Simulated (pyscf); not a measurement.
A first-order saddle from PySCF, ωB97X-D3(BJ)/def2-SVP:

```xyz
8

O     -1.4317    -0.7845     0.2280
H      0.6624    -0.5453    -0.0813
H     -1.8516    -1.4047    -0.4090
H     -2.1454    -0.2794     0.6775
C     -0.5087     0.1623    -0.5026
C     -0.6186     1.0045    -1.4000
H      0.5062     0.0597     0.4996
H     -0.3982     1.7710    -2.1310
```
Charge +1, spin multiplicity 1.

Surface: singlet, charge 1. Lowest wavenumbers (cm⁻¹): 1317i, 168, 264, 441, 489.

Q: What reaction is this the transition state of?

A: hydronium (H₃O⁺) + acetylene (HC≡CH) ⇌ HC≡C–OH₂⁺ + hydrogen (H₂), a four-centre exchange read from left to right: H–O, C–H broken and C–O, H–H formed. At ωB97M-D3(BJ)/def2-TZVP it lies +333.3 kJ/mol from the left side and +147.2 kJ/mol from the right (each side as separated species at their lowest minima found). On the reactant side the descent ends in a bound adduct (not fully relaxed), 86.7 kJ/mol under the separated species and 418.2 kJ/mol under the saddle at ωB97X-D3(BJ)/def2-TZVP. At the saddle there is also a short C–H contact that neither side keeps. HC≡C–OH₂⁺ lies 352.9 kJ/mol over its isomer H₃C–C⁺=O (electronic energy, ωB97M-D3(BJ)/def2-TZVP). One saddle was located; it need not be the lowest between these sides.
